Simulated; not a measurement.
Input:

Input:
```yaml
crystal:
  periodic: [false, false, false]
  atoms:
    - {symbol: C, position_ang: [-0.00000000, -0.00000000, -0.52559507]}
    - {symbol: N, position_ang: [0.00000000, 0.00000000, 0.68179640]}
    - {symbol: H, position_ang: [-0.00000000, -0.00000000, -1.61900441]}
basis:
  gaussian:
    orbitals: aug-cc-pVDZ
total_charge: 1
magnetization: {spin_polarized: true, initial_magnetization: 1}
correlation: {method: ccsd_t, electrons: outside_noble_gas}
```

What final total energy does it print?

-92.71468 Eh (CCSD(T)/aug-cc-pVDZ). The basis has 55 functions.
